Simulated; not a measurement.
`C/C(F)=C\F`, relaxed with RKS PBE0-D4/def2-TZVP from a GFN2-xTB geometry. The force threshold is 0.005 eV/Å; the program also tests the step.

Charge 0, multiplicity 1.

Start:

```xyz
9

C     0.139   -0.082   -1.145
C     0.402    0.058    0.310
F     1.706    0.192    0.635
C    -0.473    0.068    1.304
F    -1.788   -0.059    1.070
H     0.518    0.792   -1.675
H    -0.928   -0.181   -1.319
H     0.656   -0.960   -1.531
H    -0.232    0.172    2.350
```

(1) How much energy does the relaxation release, and in how many steps? (An estimate is asked.)

(2) Which bonds change most? (Estimate.)

(3) Give the relaxed structure. (Best estimate.)

Answers

(1) Computed: 0.48 kJ/mol, in 5 steps.

(2) Computed: C1–C2 from 1.486 to 1.475 Å; C2–F3 from 1.351 to 1.346 Å; C1–H6 from 1.090 to 1.093 Å; C1–H8 from 1.090 to 1.093 Å.

(3) Computed: 
```xyz
9

C     0.142   -0.081   -1.136
C     0.398    0.058    0.311
F     1.697    0.190    0.636
C    -0.477    0.068    1.303
F    -1.789   -0.059    1.065
H     0.516    0.794   -1.674
H    -0.926   -0.182   -1.322
H     0.657   -0.961   -1.530
H    -0.218    0.174    2.348
```

Wall time of a run on this molecule (9 atoms): PBE0-D4/def2-TZVP relaxation, 12 s. It ran on one NVIDIA H100 GPU, with 2 threads of AMD EPYC 7R13. The host and GPU were shared, so the time is rough. The program was a development build.
